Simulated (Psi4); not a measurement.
# doublet C4H8O+ at 3 levels

We compute a comparison of 3 runs (UHF/STO-3G, UHF/3-21G, UTPSSh/6-31G*) of doublet C4H8O+. 

The calculation is run with Psi4 1.11.

## 1. Starting point

C4H8O+: 13 atoms, total charge +1, spin state doublet. SMILES of the parent species: `CCCC=O`. The coordinates come from a PBE0-D4/def2-TZVP relaxation. This is one conformer, not always the lowest. That shape belongs to the parent species and isn't relaxed for this state.

Bond lengths: C1–C2 1.520 Å, C2–C3 1.518 Å, C3–C4 1.499 Å, C4–O5 1.201 Å, C1–H6 1.092 Å, C1–H7 1.094 Å, C1–H8 1.091 Å, C2–H9 1.094 Å, C2–H10 1.094 Å, C3–H11 1.099 Å, C3–H12 1.099 Å, C4–H13 1.113 Å. Some angles: C1–C2–C3 113.0°, C2–C3–C4 115.1°, C3–C4–O5 125.2°, C1–C2–H9 109.7°, C1–C2–H10 109.6°, C3–C2–H9 108.7°, C3–C2–H10 108.7°, C2–C1–H6 111.1°, C2–C1–H7 111.1°, C2–C1–H8 111.1°.

## 2. Energy and gradient at UHF/STO-3G (run 1)

The input, input.json:

```json
{
  "schema_name": "qcschema_input",
  "schema_version": 1,
  "molecule": {
    "schema_name": "qcschema_molecule",
    "schema_version": 2,
    "symbols": ["C", "C", "C", "C", "O", "H", "H", "H", "H", "H", "H", "H", "H"],
    "geometry": [-2.56775986, 0.46789619, 1.45282144, 0.29744289, 0.64912092, 1.54485111, 1.59058248, -1.03141252, -0.38626002, 1.37968904, -0.15741419, -3.0732616, 0.45296735, 1.80317667, -3.74033492, -3.43363237, 1.67826577, 2.88239926, -3.20195195, -1.46812823, 1.80582228, -3.2885014, 1.05390026, -0.38833872, 0.96961847, 0.13322569, 3.43041983, 0.87966751, 2.60498746, 1.21887335, 0.87777778, -2.97972015, -0.31085995, 3.62638443, -1.20451143, -0.01077144, 2.20077504, -1.47625405, -4.49112311],
    "molecular_charge": 1,
    "molecular_multiplicity": 2,
    "fix_symmetry": "c1",
    "fix_com": true,
    "fix_orientation": true
  },
  "driver": "gradient",
  "model": {
    "method": "hf",
    "basis": "STO-3G"
  },
  "keywords": {
    "reference": "uhf",
    "puream": true,
    "e_convergence": 1e-09,
    "d_convergence": 1e-08,
    "scf_type": "pk",
    "maxiter": 200,
    "scf_properties": ["QUADRUPOLE", "MULLIKEN_CHARGES", "LOWDIN_CHARGES"]
  }
}
```

Launch:

```
$ psi4 --qcschema input.json -n 1 --memory 1600MB
```

stdout:

```text
[...]
  Running in c1 symmetry.
[...]
  Nuclear repulsion =  176.442068397594483
[...]
  Multiplicity = 2
[...]
  Nalpha       = 20
  Nbeta        = 19
[...]
    Number of basis functions: 33
[...]
   @UHF iter   1:  -227.70234252709687   -3.58444e+00   1.33832e-02 DIIS/ADIIS
[...]
   @UHF iter  19:  -227.86515049352244   -1.76215e-12   9.21932e-09 DIIS
[...]
   @S^2 Observed:                8.016885062E-01
[...]
  @UHF Final Energy:  -227.86515049352244
   => Energetics <=
    Nuclear Repulsion Energy =            176.4420683975944826
    One-Electron Energy =                -648.8504291003132494
    Two-Electron Energy =                 244.5432102091963316
    Total Energy =                       -227.8651504935224352
  UHF NO Occupations:
  HONO-2 :   18  A 1.9970798
  HONO-1 :   19  A 1.9790661
[...]
 Multipole Moments:
 ------------------------------------------------------------------------------------
     Multipole            Electronic (a.u.)      Nuclear  (a.u.)        Total (a.u.)
 ------------------------------------------------------------------------------------
 L = 1.  Multiply by 2.5417464519 to convert [e a0] to [Debye]
 Dipole X            :         -5.1182521            6.4536036            1.3353516
 Dipole Y            :        -12.6947702           12.3363211           -0.3584491
 Dipole Z            :         26.2611724          -28.5573523           -2.2961799
 Magnitude           :                                                    2.6803155
 L = 2.  Multiply by 1.3450342976 to convert [e a0^2] to [Debye ang]
 Quadrupole XX       :       -139.5317613          121.6686926          -17.8630687
 Quadrupole XY       :         22.0679559          -23.0015264           -0.9335705
[...]
  Mulliken Charges: (a.u.)
   Center  Symbol    Alpha    Beta     Spin     Total
       1     C     3.09135  3.08983  0.00152 -0.18119
       2     C     3.04535  3.05604 -0.01069 -0.10139
       3     C     3.12263  2.98623  0.13639 -0.10886
       4     C     2.67230  3.04845 -0.37615  0.27924
       5     O     4.49785  3.35332  1.14453  0.14884
       6     H     0.45016  0.45030 -0.00014  0.09954
       7     H     0.46038  0.46052 -0.00014  0.07910
       8     H     0.47316  0.47348 -0.00032  0.05335
       9     H     0.44694  0.44361  0.00333  0.10946
      10     H     0.46094  0.46012  0.00083  0.07894
      11     H     0.41896  0.43143 -0.01247  0.14962
[...]
  -Total Gradient:
     Atom            X                  Y                   Z
    ------   -----------------  -----------------  -----------------
       1        0.025674933874     0.005394187508     0.000975210086
       2       -0.003709336949    -0.025016454029    -0.019661244227
       3       -0.013126292666     0.025363023964    -0.030695471524
       4       -0.062612823178     0.130873074317    -0.027551963160
       5        0.060404749493    -0.128274031188     0.047556323077
       6       -0.005165512578     0.002246139868     0.003844791216
       7       -0.002737885407    -0.006215191896     0.001334741407
       8       -0.000152013514     0.000995943297    -0.004092219824
       9       -0.000379881792     0.001932338231     0.006657499966
      10       -0.000313665044     0.003273692187    -0.002746286010
      11        0.001481269664    -0.003314765508     0.006352482017
      12        0.000181072236    -0.003756262016     0.005291894160
[...]
```

Wall time 1.6 s (1 thread of Intel Xeon 6975P-C (Granite Rapids), shared host); peak memory 0.18 GiB.

## 3. The energy at UHF/3-21G (run 2)

The input, calc.py:

```python
import psi4

psi4.set_memory(1600000000)
psi4.set_num_threads(1)
psi4.core.set_output_file('psi4.out', False)

geom = psi4.geometry("""
1 2
C     -1.358800     0.247600     0.768800
C      0.157400     0.343500     0.817500
C      0.841700    -0.545800    -0.204400
C      0.730100    -0.083300    -1.626300
O      0.239700     0.954200    -1.979300
H     -1.817000     0.888100     1.525300
H     -1.694400    -0.776900     0.955600
H     -1.740200     0.557700    -0.205500
H      0.513100     0.070500     1.815300
H      0.465500     1.378500     0.645000
H      0.464500    -1.576800    -0.164500
H      1.919000    -0.637400    -0.005700
H      1.164600    -0.781200    -2.376600
units angstrom
symmetry c1
no_reorient
no_com
""")

options = {'basis': '3-21G', 'reference': 'uhf', 'puream': True, 'e_convergence': 1e-09, 'd_convergence': 1e-08, 'scf_type': 'pk', 'maxiter': 200}
psi4.set_options(options)

e = psi4.energy("scf", molecule=geom)
print(f'total energy {e:.8f} hartree = {e * 27.211386:.5f} eV')
for k, v in sorted(psi4.core.scalar_variables().items()):
    print(f'{k:45s} {v:18.10f}')
```

Launch:

```
$ python calc.py
```

psi4.out:

```text
[...]
  Running in c1 symmetry.
[...]
  Nuclear repulsion =  176.442068377015090
[...]
  Multiplicity = 2
[...]
  Nalpha       = 20
  Nbeta        = 19
[...]
    Number of basis functions: 61
[...]
   @UHF iter   1:  -229.22846055494762   -5.03893e-01   6.90633e-03 ADIIS/DIIS
[...]
   @UHF iter  21:  -229.37970815592158   -9.37916e-13   4.75053e-09 DIIS
[...]
   @S^2 Observed:                7.816728910E-01
[...]
    Orbital Energies [Eh]
    ---------------------
    Alpha Occupied:
       1A    -20.923498     2A    -11.604133     3A    -11.431845
       4A    -11.357276     5A    -11.316927     6A     -1.856656
       7A     -1.325102     8A     -1.197579     9A     -1.116469
      10A     -1.066292    11A     -1.022799    12A     -0.958433
      13A     -0.941297    14A     -0.833435    15A     -0.825100
      16A     -0.763038    17A     -0.752000    18A     -0.674596
      19A     -0.663299    20A     -0.653574
    Alpha Virtual:
      21A     -0.154270    22A      0.041479    23A      0.075959
      24A      0.114071    25A      0.132395    26A      0.163955
[...]
  @UHF Final Energy:  -229.37970815592158
   => Energetics <=
    Nuclear Repulsion Energy =            176.4420683770150902
    One-Electron Energy =                -650.3823432140470686
    Two-Electron Energy =                 244.5605666811104300
    Total Energy =                       -229.3797081559215769
  UHF NO Occupations:
  HONO-2 :   18  A 1.9961973
  HONO-1 :   19  A 1.9898886
[...]
 Multipole Moments:
 ------------------------------------------------------------------------------------
     Multipole            Electronic (a.u.)      Nuclear  (a.u.)        Total (a.u.)
 ------------------------------------------------------------------------------------
 L = 1.  Multiply by 2.5417464519 to convert [e a0] to [Debye]
 Dipole X            :         -5.0739789            6.4536037            1.3796248
 Dipole Y            :        -12.9643956           12.3363211           -0.6280745
 Dipole Z            :         26.6011510          -28.5573522           -1.9562013
 Magnitude           :                                                    2.4747859
[...]
```

On the terminal:

```text
total energy -229.37970816 hartree = -6241.73978 eV
CURRENT ENERGY                                   -229.3797081559
CURRENT REFERENCE ENERGY                         -229.3797081559
DD SOLVATION ENERGY                                 0.0000000000
HF KINETIC ENERGY                                 228.9092295419
HF POTENTIAL ENERGY                              -458.2889376979
HF TOTAL ENERGY                                  -229.3797081559
HF VIRIAL RATIO                                     2.0020553064
NUCLEAR REPULSION ENERGY                          176.4420683770
ONE-ELECTRON ENERGY                              -650.3823432140
PCM POLARIZATION ENERGY                             0.0000000000
PE ENERGY                                           0.0000000000
SCF ITERATION ENERGY                             -229.3797081559
SCF ITERATIONS                                     21.0000000000
SCF TOTAL ENERGY                                 -229.3797081559
TWO-ELECTRON ENERGY                               244.5605666811
```

Wall time 1.7 s (1 thread of Intel Xeon 6975P-C (Granite Rapids), shared host); peak memory 0.2 GiB.

## 4. Energy and forces at UTPSSh/6-31G(d) (spherical functions) (run 3)

The input, job.inp:

```
memory 1600 mb

molecule system {
  1 2
  C     -1.358800     0.247600     0.768800
  C      0.157400     0.343500     0.817500
  C      0.841700    -0.545800    -0.204400
  C      0.730100    -0.083300    -1.626300
  O      0.239700     0.954200    -1.979300
  H     -1.817000     0.888100     1.525300
  H     -1.694400    -0.776900     0.955600
  H     -1.740200     0.557700    -0.205500
  H      0.513100     0.070500     1.815300
  H      0.465500     1.378500     0.645000
  H      0.464500    -1.576800    -0.164500
  H      1.919000    -0.637400    -0.005700
  H      1.164600    -0.781200    -2.376600
  symmetry c1
  no_reorient
  no_com
}

set basis 6-31G*
set reference uks
set puream true
set e_convergence 1e-09
set d_convergence 1e-08
set scf_type pk
set dft_radial_points 99
set dft_spherical_points 590
set maxiter 200

e_tot, wfn = gradient("tpssh", return_wfn=True)
oeprop(wfn, "LOWDIN_CHARGES", "DIPOLE", "MAYER_INDICES")
print_variables()
```

Launch:

```
$ psi4 -i job.inp -o job.out -n 1
```

job.out (excerpt; [...] marks lines left out):

```text
[...]
  Running in c1 symmetry.
[...]
  Nuclear repulsion =  176.442068377015090
[...]
  Multiplicity = 2
[...]
  Nalpha       = 20
  Nbeta        = 19
[...]
    Number of basis functions: 86
[...]
   @UKS iter   1:  -231.85689996097668   -6.64076e-02   8.03768e-03 ADIIS/DIIS
[...]
   @UKS iter  18:  -232.11794861991618   -3.41061e-13   3.86060e-09 DIIS
[...]
   @S^2 Observed:                7.558297797E-01
[...]
  @UKS Final Energy:  -232.11794861991618
   => Energetics <=
    Nuclear Repulsion Energy =            176.4420683770150902
    One-Electron Energy =                -653.3706791783977224
    Two-Electron Energy =                 274.6273161398348748
    DFT Exchange-Correlation Energy =     -29.8166539583683843
    Empirical Dispersion Energy =           0.0000000000000000
    VV10 Nonlocal Energy =                  0.0000000000000000
    Total Energy =                       -232.1179486199161772
[...]
  -Total Gradient:
     Atom            X                  Y                   Z
    ------   -----------------  -----------------  -----------------
       1       -0.002280333889     0.008139629515    -0.009096209719
       2        0.010178166483    -0.015312112354     0.010061234636
       3       -0.004270051850     0.011727259726    -0.030174662371
       4       -0.002387707654     0.001181334332     0.004731322216
       5        0.003246357501    -0.002313604455     0.008119323665
       6        0.001309950573    -0.003266541338     0.000736083174
       7        0.001168422420     0.000816319909     0.000597365810
       8        0.003766448198    -0.005094773367     0.006105211739
       9       -0.004656392102     0.006764275013    -0.002618703013
      10       -0.002229611365    -0.001802776526    -0.003720795256
      11        0.000538277062     0.002541484662     0.005759211421
      12       -0.004789637924    -0.000798245711     0.006200305426
[...]
```

It took 1.9 min on 1 thread of Intel Xeon 6975P-C (Granite Rapids), shared host; peak memory 1 GiB.

## 5. The series

| run | level | task | integration grid | energy (Eh) | HOMO energy (eV) | LUMO energy (eV) | ⟨S²⟩ | wall time |
| --- | --- | --- | --- | --- | --- | --- | --- | --- |
| 1 | UHF/STO-3G | gradient | – | -227.865150 | -17.17 | -3.80 | 0.802 | 1.6 s |
| 2 | UHF/3-21G | energy | – | -229.379708 | -17.78 | -6.07 | 0.782 | 1.7 s |
| 3 | UTPSSh/6-31G* (spherical functions) | gradient | 99 radial × 590 angular | -232.117949 | -13.89 | -12.48 | 0.756 | 1.9 min |

## 6. Summary of results

| quantity | value |
| --- | --- |
| run 3: total energy | -232.11795 Eh |
| run 3: HOMO energy (highest over α and β) | -13.89 eV |
| run 3: LUMO energy (lowest over α and β) | -12.48 eV |
| run 3: ⟨S²⟩ | 0.756 |
| run 3: largest force on an atom | 1.679 eV/Å |

**Reading.** In run 1 the basis is minimal, so the values are rough. All runs together took 1.9 min, the longest 1.9 min.
